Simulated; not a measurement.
**1T (CdI2-type) ZrS2: elastic constant C11 by level of theory**

No measured value is used here.

```csv
level (code),value (GPa),cell (Å³/atom)
LDA,142,21.09
PBEsol,132,22.36
r²SCAN,[?],23.98
```

Q: Fill in the missing entries.

A: 
- r²SCAN, value (GPa): 134

LDA, PBEsol, r²SCAN: the cell comes from a level without a dispersion term, which matters for the spacing of layers, chains or molecules. Each level is taken at its own relaxed cell. Cutoffs differ between the levels. The program's density-functional and Hartree–Fock values are scalar-relativistic unless marked +SOC, with PAW data made under PBE.
